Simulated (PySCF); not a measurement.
An unknown is described by computed data only.

Formula: C5H7N.

| Item | Value |
| --- | --- |
| UV, first state | lowest singlet excitation: 4.91 eV (253 nm, f = 0.000) [TDDFT PBE0/def2-SVPD] |
| 13C NMR | chemical shifts (computed TMS as zero) by class: 182.6 (1 C), 144.2 (1 C), 121.9 (1 C), 47.1 (1 C), 28.3 (1 C) ppm [GIAO PBE0/pcSseg-1] |
| Dipole | 1.99 D [PBE0/def2-SVPD] |
| 1H NMR | chemical shifts (computed TMS as zero) by class: 10.71 (1 H), 6.21 (1 H), 5.32 (1 H), 5.28 (1 H), 3.26 (1 H), 1.58 (1 H), 0.94 (1 H) ppm [GIAO PBE0/pcSseg-1] |
| NMR, other nuclei | isotropic shieldings of nuclei other than C and H, by class: -97 (1 N) ppm [GIAO PBE0/pcSseg-1] |
| UV, strongest line | among the 6 lowest singlet transitions: S5 at 7.28 eV (170 nm, f = 0.268) [TDDFT PBE0/def2-SVPD] |
| Rotational structure | rotational constants A, B, C: 10.624, 2.044, 1.899 GHz [GFN2-xTB] |

Electronic properties: PySCF, gas phase, density fitting. Levels stand in brackets. Isolated species at its GFN2-xTB geometry (one conformer only). NMR classes are plain means over equivalent atoms (diastereotopic ones count apart unless rotation or inversion swaps them), as if these changed places fast.

Question: Propose a structure and show how it fits.

Answer: Numbering: `[CH2:1]=[CH:2][CH2:3][C@@H:4]1[CH:5]=[N:6]1`. Its formula, C5H7N, gives 3 degrees of unsaturation: 1 ring and 2 π bonds in the structure found. 5 carbons fall into 5 classes; from least to most shielded: C=N carbon [C5] (182.6 ppm), alkene CH carbon [C2] (144.2 ppm), terminal =CH2 carbon [C1] (121.9 ppm), allylic carbon [C3] (47.1 ppm), ring sp3 carbon bound to nitrogen [C4] (28.3 ppm). Hydrogen classes from least to most shielded: 1 H on a C=N carbon, C5 (10.71 ppm), 1 H on an alkene CH carbon, C2 (6.21 ppm), 1 H on a terminal =CH2 carbon, C1 (5.32 ppm), 1 H on a terminal =CH2 carbon, C1 (5.28 ppm), 1 H on an allylic carbon, C3 (3.26 ppm), 1 H on an sp3 carbon bound to nitrogen, C4 (1.58 ppm), 1 H on an allylic carbon, C3 (0.94 ppm). The other shieldings belong to: -97 ppm, C=N nitrogen [N6]. The optimised geometry has point group C1 and is an asymmetric top. Structure: `C=CC[C@@H]1C=N1`. Computed isomers that give other values at the same levels: `C=N[C@H]1CC1=C` (13C chemical shifts (computed TMS as zero) by class: 152.3 (1 C), 145.1 (1 C), 112.2 (1 C), 48.5 (1 C), 18.3 (1 C) ppm); `C=C(C)[C@H]1C=N1` (13C chemical shifts (computed TMS as zero) by class: 181.7 (1 C), 154.6 (1 C), 116.5 (1 C), 34.4 (1 C), 24.1 (1 C) ppm); `[H]/N=C\[C@]12C[C@H]1C2` (13C chemical shifts (computed TMS as zero) by class: 172.9 (1 C), 33.2 (2 C), 19.6 (1 C), 15.7 (1 C) ppm). The assignments are read from this structure; whether some other isomer fits the data as well wasn't checked. The mirror image fits equally.

The values belong to the conformer `[CH2:1]=[CH:2][CH2:3][C@@H:4]1[CH:5]=[N:6]1`: C1–C2–C3–C4 118°, C2–C3–C4–C5 -93°.

Wall time of the runs with 13 atoms in the input: PBE0/pcSseg-1 NMR shielding (4 runs), 12 to 42 s each; TDDFT PBE0/def2-SVPD, 22 s. They ran on one thread of Intel Xeon at 2.5 GHz (where recorded). This isn't a like-for-like benchmark. Some hosts were shared with other jobs, which can slow a run.
